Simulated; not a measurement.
Results of PBE (PAW) for rock-salt MgSe.

Numerical settings: plane-wave cutoff 500 eV, 12×12×12 k mesh, Fermi–Dirac smearing 0.05 eV, scalar-relativistic PAW data made under PBE.

Cell (relaxed at this level):

```yaml
crystal:
  lattice:
    - [0.00000, 2.75425, 2.75425]
    - [2.75425, 0.00000, 2.75425]
    - [2.75425, 2.75425, 0.00000]
  atoms:
    - { symbol: Mg, position: [0.00000, 0.00000, 0.00000] }
    - { symbol: Se, position: [0.50000, 0.50000, 0.50000] }
```

Question: Predict the band gap.

Answer: 
- band gap = 1.77 eV (on the SCF k mesh)

Spin–orbit coupling is not included.

The program is a code for electronic structure.
